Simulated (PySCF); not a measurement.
PySCF job for dichloromethane (CH₂Cl₂), SMILES ClCCl, PBE/def2-TZVPD. The structure is a stationary point at r2SCAN-D4/def2-TZVP.

```python
import numpy as np
from pyscf import gto, scf, dft, lo
from pyscf.data import radii
from pyscf.prop.polarizability import rks as pol

mol = gto.M(
    atom='''
    Cl   -1.47845390    0.00000000    0.21572025
    C     0.00000000    0.00000000   -0.76510162
    Cl    1.47845390    0.00000000    0.21572025
    H     0.00000000   -0.90001680   -1.37193931
    H     0.00000000    0.90001680   -1.37193931
    ''',
    basis='def2-TZVPD',
    charge=0,
    spin=0,
    symmetry=True,
    max_memory=1600,
    verbose=4,
)
mf = dft.RKS(mol, xc='pbe').density_fit(auxbasis='def2-universal-jkfit')
mf.grids.level = 3
mf.conv_tol = 1e-10
mf.max_cycle = 100
mf.kernel()
mf.analyze()

# [left out here: the lines that compute and print the populations, bond orders and multipoles]
```

Program output:

```
PySCF version 2.14.0

[INPUT] verbose = 4
[INPUT] num. atoms = 5
[INPUT] num. electrons = 42
[INPUT] charge = 0
[INPUT] spin (= nelec alpha-beta = 2S) = 0
[INPUT] symmetry True subgroup None
[INPUT] Mole.unit = angstrom
[INPUT] Symbol           X                Y                Z      unit          X                Y                Z       unit  Magmom
[INPUT]  1 Cl    -1.478453900000   0.000000000000   0.215720250000 AA   -2.793872958795   0.000000000000   0.407652192023 Bohr   0.0
[INPUT]  2 C      0.000000000000   0.000000000000  -0.765101620000 AA    0.000000000000   0.000000000000  -1.445832519261 Bohr   0.0
[INPUT]  3 Cl     1.478453900000   0.000000000000   0.215720250000 AA    2.793872958795   0.000000000000   0.407652192023 Bohr   0.0
[INPUT]  4 H      0.000000000000  -0.900016800000  -1.371939310000 AA    0.000000000000  -1.700785259507  -2.592589555425 Bohr   0.0
[INPUT]  5 H      0.000000000000   0.900016800000  -1.371939310000 AA    0.000000000000   1.700785259507  -2.592589555425 Bohr   0.0

nuclear repulsion = 134.03002150289
point group symmetry = C2v
symmetry origin: [0.00000000e+00 0.00000000e+00 7.19895667e-09]
symmetry axis x: [1. 0. 0.]
symmetry axis y: [0. 1. 0.]
symmetry axis z: [0. 0. 1.]
num. orbitals of irrep A1 = 55
num. orbitals of irrep A2 = 21
num. orbitals of irrep B1 = 41
num. orbitals of irrep B2 = 30
number of shells = 55
number of NR pGTOs = 218
number of NR cGTOs = 147
basis = def2-TZVPD
ecp = {}


[settings echo left out]
init E= -959.455003624077
HOMO (B2) = -0.308692493274767  LUMO (A1) = -0.0723890058772731  gap/eV = 6.43015
cycle= 1 E= -959.307737822247  delta_E= 0.147  |g|= 0.221  |ddm|= 1.71
HOMO (B2) = -0.245141011916228  LUMO (A1) = -0.0446520669285277  gap/eV = 5.45558
cycle= 2 E= -959.298514539439  delta_E= 0.00922  |g|= 0.297  |ddm|= 0.483
HOMO (B2) = -0.264446703713771  LUMO (A1) = -0.0492325276673604  gap/eV = 5.85628
cycle= 3 E= -959.318643317246  delta_E= -0.0201  |g|= 0.0867  |ddm|= 0.267
[...]
MO #58 (A1 #24), energy= 0.462453741537388 occ= 0
MO #59 (B2 #11), energy= 0.468616749637151 occ= 0
MO #60 (B2 #12), energy= 0.529451400395365 occ= 0
MO #61 (A2 #8), energy= 0.538289073954603 occ= 0
MO #62 (B1 #18), energy= 0.546456234056922 occ= 0
MO #63 (A1 #25), energy= 0.549607680288901 occ= 0
MO #64 (A2 #9), energy= 0.560646520890097 occ= 0
MO #65 (B1 #19), energy= 0.577794178056354 occ= 0
MO #66 (B2 #13), energy= 0.585193867468705 occ= 0
MO #67 (A1 #26), energy= 0.592049382108684 occ= 0
MO #68 (B1 #20), energy= 0.600477889506044 occ= 0
MO #69 (A1 #27), energy= 0.61526385203626 occ= 0
MO #70 (B1 #21), energy= 0.622052963793285 occ= 0
MO #71 (B2 #14), energy= 0.642373944159917 occ= 0
MO #72 (A1 #28), energy= 0.643842818358046 occ= 0
MO #73 (A1 #29), energy= 0.677902255261227 occ= 0
MO #74 (B2 #15), energy= 0.717076188999329 occ= 0
MO #75 (B1 #22), energy= 0.763222951548528 occ= 0
MO #76 (A2 #10), energy= 0.766567165769484 occ= 0
MO #77 (A1 #30), energy= 0.82043207916573 occ= 0
MO #78 (A2 #11), energy= 0.872637185268426 occ= 0
MO #79 (A1 #31), energy= 0.959859523955878 occ= 0
MO #80 (B2 #16), energy= 0.991637936149443 occ= 0
MO #81 (B1 #23), energy= 1.04401161015249 occ= 0
MO #82 (A1 #32), energy= 1.05648004349242 occ= 0
MO #83 (B1 #24), energy= 1.25978285544268 occ= 0
MO #84 (A1 #33), energy= 1.29381208549437 occ= 0
MO #85 (B2 #17), energy= 1.57462536585877 occ= 0
MO #86 (A1 #34), energy= 1.61614121882747 occ= 0
MO #87 (B2 #18), energy= 1.63974345219746 occ= 0
MO #88 (B1 #25), energy= 1.67411543186168 occ= 0
MO #89 (A1 #35), energy= 1.68122340899924 occ= 0
MO #90 (A2 #12), energy= 1.78067981848224 occ= 0
MO #91 (B1 #26), energy= 1.80463935199181 occ= 0
MO #92 (A1 #36), energy= 1.80877391565327 occ= 0
MO #93 (A1 #37), energy= 1.83716561125069 occ= 0
MO #94 (B2 #19), energy= 1.83752422718912 occ= 0
MO #95 (A2 #13), energy= 1.84339357801304 occ= 0
MO #96 (B1 #27), energy= 1.84593902777459 occ= 0
MO #97 (B1 #28), energy= 1.86952046682377 occ= 0
MO #98 (A2 #14), energy= 1.88402503791551 occ= 0
MO #99 (B2 #20), energy= 1.88641587049411 occ= 0
MO #100 (A1 #38), energy= 1.90859328106118 occ= 0
MO #101 (A1 #39), energy= 1.9496800514206 occ= 0
MO #102 (B1 #29), energy= 1.95024721377618 occ= 0
MO #103 (A2 #15), energy= 1.96111602359423 occ= 0
MO #104 (B2 #21), energy= 1.99056941349687 occ= 0
MO #105 (B2 #22), energy= 1.99824038104823 occ= 0
MO #106 (A2 #16), energy= 2.00308044876435 occ= 0
MO #107 (B1 #30), energy= 2.0107007378872 occ= 0
MO #108 (A1 #40), energy= 2.01321921658411 occ= 0
MO #109 (B1 #31), energy= 2.06983629172844 occ= 0
MO #110 (B1 #32), energy= 2.16142181472839 occ= 0
MO #111 (A1 #41), energy= 2.25616461785015 occ= 0
MO #112 (B2 #23), energy= 2.27366737205252 occ= 0
MO #113 (B1 #33), energy= 2.29081323196629 occ= 0
MO #114 (A1 #42), energy= 2.30310980314079 occ= 0
MO #115 (A1 #43), energy= 2.33000749981452 occ= 0
MO #116 (B1 #34), energy= 2.34961975701437 occ= 0
MO #117 (B2 #24), energy= 2.35473369771769 occ= 0
MO #118 (A1 #44), energy= 2.40896665707678 occ= 0
MO #119 (A2 #17), energy= 2.4442460135689 occ= 0
MO #120 (B2 #25), energy= 2.52849939138404 occ= 0
MO #121 (A1 #45), energy= 2.56986712130177 occ= 0
MO #122 (B2 #26), energy= 2.6587298392881 occ= 0
MO #123 (A2 #18), energy= 2.78704269673037 occ= 0
MO #124 (A1 #46), energy= 2.82601594778711 occ= 0
MO #125 (B1 #35), energy= 2.93039894002102 occ= 0
MO #126 (A1 #47), energy= 2.98890095616748 occ= 0
MO #127 (A2 #19), energy= 3.07087374098658 occ= 0
MO #128 (A1 #48), energy= 3.1318431774741 occ= 0
MO #129 (B2 #27), energy= 3.28952491803529 occ= 0
MO #130 (A2 #20), energy= 3.34538197264273 occ= 0
MO #131 (B1 #36), energy= 3.37605746388592 occ= 0
MO #132 (B1 #37), energy= 3.53646282704537 occ= 0
MO #133 (A1 #49), energy= 3.58453590035969 occ= 0
MO #134 (B2 #28), energy= 3.6004990169791 occ= 0
MO #135 (B1 #38), energy= 4.01839650974497 occ= 0
MO #136 (A1 #50), energy= 4.11553802292672 occ= 0
MO #137 (B2 #29), energy= 4.15351219297998 occ= 0
MO #138 (A1 #51), energy= 4.43074057491498 occ= 0
MO #139 (B1 #39), energy= 10.6489903041922 occ= 0
MO #140 (B2 #30), energy= 10.672390962791 occ= 0
MO #141 (A2 #21), energy= 10.7862116409094 occ= 0
MO #142 (A1 #52), energy= 10.7885701390842 occ= 0
MO #143 (B1 #40), energy= 11.0840721745083 occ= 0
MO #144 (A1 #53), energy= 11.1332315154946 occ= 0
MO #145 (A1 #54), energy= 21.8179649004249 occ= 0
MO #146 (B1 #41), energy= 25.602860536205 occ= 0
MO #147 (A1 #55), energy= 25.7366156013903 occ= 0
 ** Mulliken pop on meta-lowdin orthogonal AOs  **
 ** Mulliken pop  **
pop of  0 Cl 1s           1.99999
pop of  0 Cl 2s           1.99962
pop of  0 Cl 3s           1.88135
pop of  0 Cl 4s           0.00277
pop of  0 Cl 5s           0.00043
pop of  0 Cl 6s           0.00019
pop of  0 Cl 2px          1.99987
pop of  0 Cl 2py          1.99990
pop of  0 Cl 2pz          1.99989
pop of  0 Cl 3px          1.44192
pop of  0 Cl 3py          1.97887
pop of  0 Cl 3pz          1.73714
pop of  0 Cl 4px          0.00360
pop of  0 Cl 4py          0.00271
pop of  0 Cl 4pz          0.00283
pop of  0 Cl 5px          0.00029
pop of  0 Cl 5py          0.00008
pop of  0 Cl 5pz          0.00025
pop of  0 Cl 6px          0.00009
pop of  0 Cl 6py          0.00011
pop of  0 Cl 6pz          0.00020
pop of  0 Cl 7px          0.00007
pop of  0 Cl 7py          0.00001
pop of  0 Cl 7pz          0.00007
pop of  0 Cl 3dxy         0.00143
pop of  0 Cl 3dyz         0.00136
pop of  0 Cl 3dz^2        0.00169
pop of  0 Cl 3dxz         0.00588
pop of  0 Cl 3dx2-y2      0.00388
pop of  0 Cl 4dxy         0.00037
pop of  0 Cl 4dyz         0.00018
pop of  0 Cl 4dz^2        0.00033
pop of  0 Cl 4dxz         0.00011
pop of  0 Cl 4dx2-y2      0.00012
pop of  0 Cl 5dxy         0.00011
pop of  0 Cl 5dyz         0.00004
pop of  0 Cl 5dz^2        0.00008
pop of  0 Cl 5dxz         0.00023
pop of  0 Cl 5dx2-y2      0.00013
pop of  0 Cl 4f-3         0.00010
pop of  0 Cl 4f-2         0.00012
pop of  0 Cl 4f-1         0.00002
pop of  0 Cl 4f+0         0.00013
pop of  0 Cl 4f+1         0.00022
pop of  0 Cl 4f+2         0.00030
pop of  0 Cl 4f+3         0.00015
pop of  1 C 1s            1.99986
pop of  1 C 2s            1.09197
pop of  1 C 3s            0.00364
pop of  1 C 4s            0.00162
pop of  1 C 5s            0.00003
pop of  1 C 6s            0.00040
pop of  1 C 2px           0.85024
pop of  1 C 2py           1.20151
pop of  1 C 2pz           0.99406
pop of  1 C 3px           0.00325
pop of  1 C 3py           0.00277
pop of  1 C 3pz           0.00275
pop of  1 C 4px           0.00051
pop of  1 C 4py           0.00068
pop of  1 C 4pz           0.00056
pop of  1 C 3dxy          0.00348
pop of  1 C 3dyz          0.00228
pop of  1 C 3dz^2         0.00287
pop of  1 C 3dxz          0.00379
pop of  1 C 3dx2-y2       0.00238
pop of  1 C 4dxy          0.00012
pop of  1 C 4dyz          0.00023
pop of  1 C 4dz^2         0.00005
pop of  1 C 4dxz          0.00003
pop of  1 C 4dx2-y2       0.00027
pop of  1 C 5dxy          0.00004
pop of  1 C 5dyz          0.00007
pop of  1 C 5dz^2         0.00042
pop of  1 C 5dxz          0.00012
pop of  1 C 5dx2-y2       0.00009
pop of  1 C 4f-3          0.00001
pop of  1 C 4f-2          0.00005
pop of  1 C 4f-1          0.00004
pop of  1 C 4f+0          0.00005
pop of  1 C 4f+1          0.00007
pop of  1 C 4f+2          0.00267
pop of  1 C 4f+3          0.00019
pop of  2 Cl 1s           1.99999
pop of  2 Cl 2s           1.99962
pop of  2 Cl 3s           1.88135
pop of  2 Cl 4s           0.00277
pop of  2 Cl 5s           0.00043
pop of  2 Cl 6s           0.00019
pop of  2 Cl 2px          1.99987
pop of  2 Cl 2py          1.99990
pop of  2 Cl 2pz          1.99989
pop of  2 Cl 3px          1.44192
pop of  2 Cl 3py          1.97887
pop of  2 Cl 3pz          1.73714
pop of  2 Cl 4px          0.00360
pop of  2 Cl 4py          0.00271
pop of  2 Cl 4pz          0.00283
pop of  2 Cl 5px          0.00029
pop of  2 Cl 5py          0.00008
pop of  2 Cl 5pz          0.00025
pop of  2 Cl 6px          0.00009
pop of  2 Cl 6py          0.00011
pop of  2 Cl 6pz          0.00020
pop of  2 Cl 7px          0.00007
pop of  2 Cl 7py          0.00001
pop of  2 Cl 7pz          0.00007
pop of  2 Cl 3dxy         0.00143
pop of  2 Cl 3dyz         0.00136
pop of  2 Cl 3dz^2        0.00169
pop of  2 Cl 3dxz         0.00588
pop of  2 Cl 3dx2-y2      0.00388
pop of  2 Cl 4dxy         0.00037
pop of  2 Cl 4dyz         0.00018
pop of  2 Cl 4dz^2        0.00033
pop of  2 Cl 4dxz         0.00011
pop of  2 Cl 4dx2-y2      0.00012
pop of  2 Cl 5dxy         0.00011
pop of  2 Cl 5dyz         0.00004
pop of  2 Cl 5dz^2        0.00008
pop of  2 Cl 5dxz         0.00023
pop of  2 Cl 5dx2-y2      0.00013
pop of  2 Cl 4f-3         0.00010
pop of  2 Cl 4f-2         0.00012
pop of  2 Cl 4f-1         0.00002
pop of  2 Cl 4f+0         0.00013
pop of  2 Cl 4f+1         0.00022
pop of  2 Cl 4f+2         0.00030
pop of  2 Cl 4f+3         0.00015
pop of  3 H 1s            0.83117
pop of  3 H 2s            0.00510
pop of  3 H 3s            0.00344
pop of  3 H 2px           0.00096
pop of  3 H 2py           0.00082
pop of  3 H 2pz           0.00059
pop of  3 H 3px           0.00100
pop of  3 H 3py           0.00049
pop of  3 H 3pz           0.00066
pop of  4 H 1s            0.83117
pop of  4 H 2s            0.00510
pop of  4 H 3s            0.00344
pop of  4 H 2px           0.00096
pop of  4 H 2py           0.00082
pop of  4 H 2pz           0.00059
pop of  4 H 3px           0.00100
pop of  4 H 3py           0.00049
pop of  4 H 3pz           0.00066
 [note: PySCF takes these on meta-Lowdin orbitals]
 ** Mulliken atomic charges  **
charge of    0Cl =     -0.06921
charge of    1C =     -0.17315
charge of    2Cl =     -0.06921
charge of    3H =      0.15579
charge of    4H =      0.15579
Dipole moment(X, Y, Z, Debye):  0.00000, -0.00000, -1.58710
Mulliken charges [-0.1725 -0.0396 -0.1725  0.1923  0.1923] spin [0. 0. 0. 0. 0.]
lowdin charges [ 0.495  -1.0367  0.495   0.0234  0.0234] spin [0. 0. 0. 0. 0.]
meta_lowdin charges [-0.0692 -0.1732 -0.0692  0.1558  0.1558] spin [0. 0. 0. 0. 0.]
IAO charges [-0.0573 -0.2678 -0.0573  0.1912  0.1912] spin [0. 0. 0. 0. 0.]
bond order Cl1-C2: Mayer 0.935, Wiberg (Lowdin) 2.174
bond order Cl1-Cl3: Mayer 0.086, Wiberg (Lowdin) 0.391
bond order C2-Cl3: Mayer 0.935, Wiberg (Lowdin) 2.174
bond order Cl1-H4: Mayer 0.047, Wiberg (Lowdin) 0.187
bond order C2-H4: Mayer 0.953, Wiberg (Lowdin) 0.917
bond order Cl3-H4: Mayer 0.047, Wiberg (Lowdin) 0.187
bond order Cl1-H5: Mayer 0.047, Wiberg (Lowdin) 0.187
bond order C2-H5: Mayer 0.953, Wiberg (Lowdin) 0.917
bond order Cl3-H5: Mayer 0.047, Wiberg (Lowdin) 0.187
bond order H4-H5: Mayer 0.026, Wiberg (Lowdin) 0.110
dipole / D [-0.     -0.     -1.5871] traceless quadrupole (Buckingham) / D A [[-3.1665  0.      0.    ]
 [ 0.      0.3859 -0.    ]
 [ 0.     -0.      2.7805]]
ESP charges [-0.0044 -0.5779 -0.0044  0.2934  0.2934]
Isotropic polarizability 45.1492046238
Polarizability anisotropy 19.4808133676
```

Self-consistency was reached.

Cost: around 22 core-seconds (rough).
